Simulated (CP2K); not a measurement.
**C3H6N2 (SMILES NCC1C=N1) at PM6**

What is the vertical electron affinity of C3H6N2 at PM6? 

Program for the calculation: CP2K 2026.2.

6 further runs of the same task are left out: 4 that didn't finish, 2 set aside as unsound or not needed.

### 1 The structure to begin with

C3H6N2 has 11 atoms, charge 0, and is taken as a singlet. As SMILES, `NCC1C=N1`. The shape is that of a GFN2-xTB optimisation. This is one conformer, not always the lowest.

Bond lengths: N1–C2 1.458 Å, C2–C3 1.512 Å, C3–C4 1.452 Å, C3–N5 1.499 Å, C4–N5 1.252 Å, N1–H6 1.014 Å, N1–H7 1.015 Å, C2–H8 1.094 Å, C2–H9 1.104 Å, C3–H10 1.086 Å, C4–H11 1.062 Å. Some angles: N1–C2–C3 109.4°, C2–C3–C4 121.1°, C2–C3–N5 119.3°, C4–C3–N5 50.2°, C3–C4–N5 66.8°, C3–N5–C4 63.0°, N1–C2–H8 107.8°, N1–C2–H9 113.3°, C3–C2–H8 109.2°, C3–C2–H9 109.0°.

### 2 Energy and forces at PM6

File run.inp:

```
&global
   project_name run
   run_type ENERGY_FORCE
   print_level MEDIUM
&end global
&force_eval
   method Quickstep
   &dft
      &qs
         method PM6
         eps_default 1.0E-10
         &se
            &coulomb
               cutoff [angstrom] 50
               rc_range [angstrom] 0
            &end coulomb
            &exchange
               cutoff [angstrom] 50
               rc_range [angstrom] 0
            &end exchange
         &end se
      &end qs
      &poisson
         periodic NONE
         poisson_solver ANALYTIC
      &end poisson
      &scf
         scf_guess ATOMIC
         eps_scf 1.0E-07
         max_scf 40
         &ot
            minimizer CG
            preconditioner FULL_ALL
         &end ot
         &outer_scf
            eps_scf 1.0E-07
            max_scf 8
         &end outer_scf
      &end scf
      &print
         &moments
            periodic F
            reference COM
            max_moment 1
         &end moments
         &mo_cubes
            nlumo 5
            nhomo -1
            write_cube F
         &end mo_cubes
         &hirshfeld OFF
         &end hirshfeld
      &end print
   &end dft
   &subsys
      &cell
         abc 11.2 12.3 11.4
         periodic NONE
      &end cell
      &coord
         UNIT bohr
         N     -1.3823725     1.3226949     2.3401990
         C     -0.8408903     1.2108987    -0.3592747
         C      1.4054838    -0.4951082    -0.8087461
         C      1.0930365    -3.2062605    -1.0937168
         N      1.4870444    -2.0942890    -3.1449578
         H     -2.8816434     2.4704012     2.6669894
         H      0.1210748     2.0523937     3.2816795
         H     -2.4992006     0.4164200    -1.3044213
         H     -0.4543846     3.0801213    -1.2004296
         H      3.2060715     0.2302442    -0.1422019
         H      0.7457804    -4.9875353    -0.2350819
      &end coord
      &topology
         &center_coordinates
         &end center_coordinates
      &end topology
   &end subsys
   &print
      &forces ON
      &end forces
   &end print
&end force_eval
```

The run is started by

```bash
$ OMP_NUM_THREADS=1 cp2k.psmp -i run.inp > run.out 2>&1
```

Output, shortened:

```text
CP2K| version string:                                       CP2K version 2026.2
[...]
 GLOBAL| Method name                                                        CP2K
[...]
 GLOBAL| Run type                                                   ENERGY_FORCE
[...]
                             - Atoms:                                         11
[...]
                             - Spherical basis functions:                     26
[...]
 Number of electrons:                                                         28
[...]
     1 OT CG       0.15E+00    0.0     0.41499231       -23.2295035181 -2.32E+01
[...]
     7 OT CG       0.40E+00    0.0     0.00000003       -29.5925072278 -8.38E-13
  *** SCF run converged in     7 steps ***
  Core-core repulsion energy [eV]:                           2117.21906875790592
  Core Hamiltonian energy [eV]:                             -1289.40071576853347
  Two-electron integral energy [eV]:                        -3266.14285288554629
  Electronic energy [eV]:                                   -2922.47214221130662
  Total energy [eV]:                                         -805.25307345340059
  Atomic reference energy [eV]:                               808.57727562107766
  Heat of formation [kcal/mol]:                                76.65792916421294
[...]
 SE_DIPOLE| Moment [Debye]          0.14986094      -1.31692473      -1.69106397
 SE_DIPOLE| Derivative [a.u.]       0.00000000       0.00000000       0.00000000
 *** WARNING in qs_scf_post_se.F:140 :: Printing of MO cube files not ***
 *** implemented for Semi-Empirical method.                           ***
 ENERGY| Total FORCE_EVAL ( QS ) energy [hartree]            -29.592507227793313
 FORCES| Atomic forces [hartree/bohr]
 FORCES|   Atom     x               y               z               |f|
 FORCES|      1 -2.80496617E-03  7.31469494E-04  2.56490954E-02   2.58123803E-02
 FORCES|      2  6.38858621E-03  1.82578605E-03 -1.65030438E-02   1.77903902E-02
 FORCES|      3  8.24913222E-03  3.51113844E-02  1.56942164E-02   3.93340301E-02
 FORCES|      4 -1.34020704E-02 -6.97997643E-02  3.91083980E-02   8.11239138E-02
 FORCES|      5  8.84340442E-03  1.96624695E-02 -6.64328559E-02   6.98437030E-02
 FORCES|      6 -1.56502208E-03  1.06109352E-03  2.41357189E-03   3.06603047E-03
 FORCES|      7 -2.67329316E-04  4.01286193E-04  4.13343189E-03   4.16146065E-03
 FORCES|      8 -1.13178871E-02 -2.01706535E-03 -8.12068096E-03   1.40751050E-02
 FORCES|      9  5.41942932E-04  5.28856368E-03 -5.96541222E-03   7.99054134E-03
 FORCES|     10  6.26750719E-03  7.26991360E-03  4.56915991E-03   1.06306403E-02
 FORCES|     11 -9.33297926E-04  4.64863211E-04  5.45411930E-03   5.55288755E-03
 FORCES| Sum     8.63892291E-16 -4.94396191E-16  2.47024623E-15
 FORCES| Total atomic force                                       2.66324124E-15
[...]
```

It took 0.72 s on 1 thread of Arm Neoverse V1, shared host.

### 3 The doublet anion, same level

File run.inp:

```
&GLOBAL
   PROJECT_NAME run
   RUN_TYPE ENERGY_FORCE
   PRINT_LEVEL MEDIUM
&END GLOBAL

&FORCE_EVAL
   METHOD QUICKSTEP
   &DFT
      CHARGE -1
      MULTIPLICITY 2
      UKS T
      &QS
         METHOD PM6
         EPS_DEFAULT 1.0E-10
         &SE
            &COULOMB
               CUTOFF [angstrom] 50
               RC_RANGE [angstrom] 0
            &END COULOMB
            &EXCHANGE
               CUTOFF [angstrom] 50
               RC_RANGE [angstrom] 0
            &END EXCHANGE
         &END SE
      &END QS
      &POISSON
         PERIODIC NONE
         POISSON_SOLVER ANALYTIC
      &END POISSON
      &SCF
         SCF_GUESS ATOMIC
         EPS_SCF 1.0E-07
         MAX_SCF 50
         &OT
            MINIMIZER CG
            PRECONDITIONER FULL_ALL
         &END OT
         &OUTER_SCF
            EPS_SCF 1.0E-07
            MAX_SCF 5
         &END OUTER_SCF
      &END SCF
      # extra output
      &PRINT
         &MOMENTS
            PERIODIC F
            REFERENCE COM
            MAX_MOMENT 1
         &END MOMENTS
         &MO_CUBES
            NLUMO 1
            NHOMO -1
            WRITE_CUBE F
         &END MO_CUBES
         &HIRSHFELD OFF
         &END HIRSHFELD
      &END PRINT
   &END DFT
   # structure
   &SUBSYS
      &CELL
         ABC 11.2 12.3 11.4
         PERIODIC NONE
      &END CELL
      &COORD
         UNIT bohr
         N     -1.3823725     1.3226949     2.3401990
         C     -0.8408903     1.2108987    -0.3592747
         C      1.4054838    -0.4951082    -0.8087461
         C      1.0930365    -3.2062605    -1.0937168
         N      1.4870444    -2.0942890    -3.1449578
         H     -2.8816434     2.4704012     2.6669894
         H      0.1210748     2.0523937     3.2816795
         H     -2.4992006     0.4164200    -1.3044213
         H     -0.4543846     3.0801213    -1.2004296
         H      3.2060715     0.2302442    -0.1422019
         H      0.7457804    -4.9875353    -0.2350819
      &END COORD
      &TOPOLOGY
         &CENTER_COORDINATES
         &END CENTER_COORDINATES
      &END TOPOLOGY
   &END SUBSYS
   &PRINT
      &FORCES ON
      &END FORCES
   &END PRINT
&END FORCE_EVAL
```

The run is started by

```bash
$ OMP_NUM_THREADS=1 cp2k.psmp -i run.inp -o run.out
```

Output, shortened:

```text
CP2K| version string:                                       CP2K version 2026.2
[...]
 GLOBAL| Method name                                                        CP2K
[...]
 GLOBAL| Run type                                                   ENERGY_FORCE
[...]
                             - Atoms:                                         11
[...]
                             - Spherical basis functions:                     26
[...]
 Number of electrons:                                                         15
[...]
     1 OT CG       0.15E+00    0.0     0.20415804       -23.2876244255 -2.33E+01
[...]
     8 OT CG       0.11E+01    0.0     0.00000005       -29.5981860054 -6.91E-12
  *** SCF run converged in     8 steps ***
  Core-core repulsion energy [eV]:                           2117.21906875790592
  Core Hamiltonian energy [eV]:                             -1321.65402356570007
  Two-electron integral energy [eV]:                        -3201.94529208370159
  Electronic energy [eV]:                                   -2922.62666960755087
  Total energy [eV]:                                         -805.40760084964472
  Atomic reference energy [eV]:                               808.57727562107766
  Heat of formation [kcal/mol]:                                73.09444246945293
[...]
 SE_DIPOLE| Moment [Debye]          2.14379850      -5.30924492      -4.00767638
 SE_DIPOLE| Derivative [a.u.]       0.00000000       0.00000000       0.00000000
 *** WARNING in qs_scf_post_se.F:140 :: Printing of MO cube files not ***
 *** implemented for Semi-Empirical method.                           ***
 ENERGY| Total FORCE_EVAL ( QS ) energy [hartree]            -29.598186005362422
[...]
```

It took 1.4 s on 1 thread of Arm Neoverse V1, shared host.

### 4 What came out

Level: PM6.

```
                                                 quantity          value
                             singlet C3H6N2: total energy   -29.59251 Eh
                            singlet C3H6N2: dipole moment         2.15 D
singlet C3H6N2: heat of formation at this unrelaxed shape  76.7 kcal/mol
                 singlet C3H6N2: largest force on an atom     4.172 eV/Å
                              doublet anion: total energy   -29.59819 Eh
 doublet anion: heat of formation at this unrelaxed shape  73.1 kcal/mol
                  doublet anion: largest force on an atom     8.675 eV/Å
        vertical electron affinity (to the doublet anion)       0.155 eV
```

At fixed nuclei the extra electron is bound by 0.15 eV (3.6 kcal/mol). The largest force (singlet C3H6N2) is 4.17 eV/Å: the shape isn't a stationary point for this species at this level. A minimal valence basis can't be trusted even for the sign of an electron affinity.
